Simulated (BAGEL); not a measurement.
# C6H4 (SMILES c1ccccc#1) at HF/STO-3G (density fitting with cc-pvqz-jkfit)

What is the vertical ionisation energy of C6H4 at HF/STO-3G (density fitting with cc-pvqz-jkfit)? 

Program for the calculation: BAGEL 1.2.2.

1 further run of the same task is left out (set aside as unsound or not needed). Runs told in other sessions of the task aren't counted.

## 1. The structure to begin with

C6H4: 10 atoms, total charge 0, spin state singlet. As SMILES, `c1ccccc#1`. The shape is that of a PBE0-D4/def2-TZVP optimisation.

Bond lengths: C1–C2 1.375 Å, C2–C3 1.404 Å, C3–C4 1.398 Å, C4–C5 1.404 Å, C1–C6 1.241 Å, C5–C6 1.375 Å, C2–H7 1.082 Å, C3–H8 1.085 Å, C4–H9 1.085 Å, C5–H10 1.082 Å. Some angles: C1–C2–C3 109.9°, C2–C1–C6 127.4°, C2–C3–C4 122.6°, C3–C4–C5 122.6°, C4–C5–C6 109.9°, C1–C6–C5 127.4°, C1–C2–H7 127.4°, C3–C2–H7 122.6°, C2–C3–H8 118.6°, C4–C3–H8 118.8°. A long bond or contact: C1–C4 2.629 Å.

## 2. The energy at HF/STO-3G (density fitting with cc-pvqz-jkfit)

Input file input.json:

```json
{ "bagel": [

{
  "title": "molecule",
  "basis": "sto-3g",
  "df_basis": "cc-pvqz-jkfit",
  "angstrom": true,
  "geometry": [
    { "atom": "C", "xyz": [    0.235980,   -0.225930,   -1.624590 ] },
    { "atom": "C", "xyz": [    0.190400,   -1.300510,   -0.768110 ] },
    { "atom": "C", "xyz": [   -0.017950,   -0.855810,    0.546950 ] },
    { "atom": "C", "xyz": [   -0.151610,    0.496540,    0.873120 ] },
    { "atom": "C", "xyz": [   -0.088140,    1.517210,   -0.088510 ] },
    { "atom": "C", "xyz": [    0.117310,    0.974710,   -1.335060 ] },
    { "atom": "H", "xyz": [    0.293860,   -2.347740,   -1.020290 ] },
    { "atom": "H", "xyz": [   -0.077290,   -1.593360,    1.340940 ] },
    { "atom": "H", "xyz": [   -0.310940,    0.770620,    1.911100 ] },
    { "atom": "H", "xyz": [   -0.191620,    2.564260,    0.164440 ] }
  ]
},
{
  "title": "hf"
},
{
  "title": "print",
  "file": "orbitals.molden",
  "orbitals": true
}

]}
```

On the command line:

```console
$ BAGEL_NUM_THREADS=1 BAGEL input.json > input.out
```

What it wrote:

```text
* using 1 threads per process

  ===============================================================
  ===============================================================

  *** Geometry ***

  { "atom" : "C", "xyz" : [      0.445938,     -0.426946,     -3.070030 ] },
  { "atom" : "C", "xyz" : [      0.359804,     -2.457608,     -1.451518 ] },
  { "atom" : "C", "xyz" : [     -0.033921,     -1.617247,      1.033586 ] },
  { "atom" : "C", "xyz" : [     -0.286501,      0.938325,      1.649958 ] },
  { "atom" : "C", "xyz" : [     -0.166560,      2.867111,     -0.167260 ] },
  { "atom" : "C", "xyz" : [      0.221684,      1.841935,     -2.522898 ] },
  { "atom" : "H", "xyz" : [      0.555315,     -4.436586,     -1.928069 ] },
  { "atom" : "H", "xyz" : [     -0.146057,     -3.011014,      2.534009 ] },
  { "atom" : "H", "xyz" : [     -0.587591,      1.456261,      3.611456 ] },
  { "atom" : "H", "xyz" : [     -0.362109,      4.845749,      0.310747 ] },

  Number of auxiliary basis functions:      840

  Since a DF basis is specified, we compute 2- and 3-index integrals:
    o Being stored without compression. Storage requirement is 0.008 GB

  Number of basis functions:       34
  Number of electrons      :       40

    * METHOD: MOLECULE                             0.71

  *** RHF ***

  === Nuclear Repulsion ===
   188.6090414217

      * DIIS with orbital gradients will be used.

  === RHF iteration (sto-3g) ===
      0       -226.49810708          0.00891650           0.05
      1       -226.54119836          0.00304635           0.05
      2       -226.54563899          0.00112141           0.05
      3       -226.54625972          0.00016279           0.05
      4       -226.54627298          0.00007210           0.04
      5       -226.54627598          0.00001602           0.04
      6       -226.54627622          0.00000736           0.04
      7       -226.54627628          0.00000345           0.05
      8       -226.54627628          0.00000123           0.05
      9       -226.54627628          0.00000030           0.05
     10       -226.54627628          0.00000009           0.05
     11       -226.54627628          0.00000003           0.05
     12       -226.54627628          0.00000001           0.04
     13       -226.54627628          0.00000001           0.04
    * SCF iteration converged.

    * Permanent dipole moment:
           (    0.037327,     0.079253,    -0.312830) a.u.

    * METHOD: HF                                   0.74

    * METHOD: PRINT                                0.00

  ===============================================================
```

Run time: 1.6 s. Hardware: 1 thread of Arm Neoverse V1, shared host; peak memory 0.089 GiB.

## 3. The doublet cation

Input file input.json:

```json
{ "bagel" : [

{
  "title" : "molecule",
  "basis" : "sto-3g",
  "df_basis" : "cc-pvqz-jkfit",
  "angstrom" : true,
  "geometry" : [
    { "atom" : "C", "xyz" : [    0.235980,   -0.225930,   -1.624590 ] },
    { "atom" : "C", "xyz" : [    0.190400,   -1.300510,   -0.768110 ] },
    { "atom" : "C", "xyz" : [   -0.017950,   -0.855810,    0.546950 ] },
    { "atom" : "C", "xyz" : [   -0.151610,    0.496540,    0.873120 ] },
    { "atom" : "C", "xyz" : [   -0.088140,    1.517210,   -0.088510 ] },
    { "atom" : "C", "xyz" : [    0.117310,    0.974710,   -1.335060 ] },
    { "atom" : "H", "xyz" : [    0.293860,   -2.347740,   -1.020290 ] },
    { "atom" : "H", "xyz" : [   -0.077290,   -1.593360,    1.340940 ] },
    { "atom" : "H", "xyz" : [   -0.310940,    0.770620,    1.911100 ] },
    { "atom" : "H", "xyz" : [   -0.191620,    2.564260,    0.164440 ] }
  ]
},
{ "title" : "uhf", "charge" : 1, "nopen" : 1 },
{ "title" : "print", "file" : "orbitals.molden", "orbitals" : true }

]}
```

On the command line:

```console
$ BAGEL_NUM_THREADS=1 BAGEL input.json > input.out
```

What it wrote:

```text
* using 1 threads per process

  ===============================================================
  ===============================================================

  *** Geometry ***

  { "atom" : "C", "xyz" : [      0.445938,     -0.426946,     -3.070030 ] },
  { "atom" : "C", "xyz" : [      0.359804,     -2.457608,     -1.451518 ] },
  { "atom" : "C", "xyz" : [     -0.033921,     -1.617247,      1.033586 ] },
  { "atom" : "C", "xyz" : [     -0.286501,      0.938325,      1.649958 ] },
  { "atom" : "C", "xyz" : [     -0.166560,      2.867111,     -0.167260 ] },
  { "atom" : "C", "xyz" : [      0.221684,      1.841935,     -2.522898 ] },
  { "atom" : "H", "xyz" : [      0.555315,     -4.436586,     -1.928069 ] },
  { "atom" : "H", "xyz" : [     -0.146057,     -3.011014,      2.534009 ] },
  { "atom" : "H", "xyz" : [     -0.587591,      1.456261,      3.611456 ] },
  { "atom" : "H", "xyz" : [     -0.362109,      4.845749,      0.310747 ] },

  Number of auxiliary basis functions:      840

  Since a DF basis is specified, we compute 2- and 3-index integrals:
    o Being stored without compression. Storage requirement is 0.008 GB

  Number of basis functions:       34
  Number of electrons      :       40

    * METHOD: MOLECULE                             0.71

  *** Open-shell HF ***

  === Nuclear Repulsion ===
   188.6090414217

      * DIIS with orbital gradients will be used.

  === UHF iteration (sto-3g) ===
      0       -226.22123587          0.02242904           0.09
      1       -226.29584692          0.00729293           0.09
      2       -226.30431315          0.00321953           0.09
      3       -226.30610370          0.00151438           0.09
      4       -226.30677804          0.00033838           0.09
      5       -226.30688770          0.00009274           0.09
      6       -226.30690409          0.00004729           0.09
      7       -226.30691041          0.00002270           0.09
      8       -226.30691462          0.00000866           0.09
      9       -226.30691556          0.00000471           0.09
[... 19 lines of this table left out ...]
     29       -226.30691642          0.00000002           0.09
     30       -226.30691642          0.00000002           0.09
     31       -226.30691642          0.00000001           0.09
     32       -226.30691642          0.00000001           0.09
    * SCF iteration converged.

    * S^2 (UHF) is 0.7848

    * Permanent dipole moment:
           (   -0.064292,    -0.135977,     0.538262) a.u.

    * METHOD: UHF                                  3.13

    * METHOD: PRINT                                0.00

  ===============================================================
```

Run time: 4.2 s. Hardware: 1 thread of Arm Neoverse V1, shared host; peak memory 0.089 GiB.

## 4. Summary of results

At HF/STO-3G (density fitting with cc-pvqz-jkfit):

```
                                          quantity          value
                        singlet C6H4: total energy  -226.54628 Eh
                       singlet C6H4: dipole moment         0.83 D
                         singlet C6H4: HOMO energy       -7.92 eV
                         singlet C6H4: LUMO energy        5.48 eV
                       singlet C6H4: HOMO–LUMO gap       13.40 eV
                      doublet cation: total energy  -226.30692 Eh
                              doublet cation: ⟨S²⟩          0.785
vertical ionisation energy (to the doublet cation)       6.513 eV
```

In words: The vertical ionisation energy comes to 6.51 eV (150 kcal/mol). −ε(HOMO) before ionisation, 7.92 eV, is 1.41 eV above this ionisation energy. In a minimal basis such a difference can be off by several eV, whatever the method.
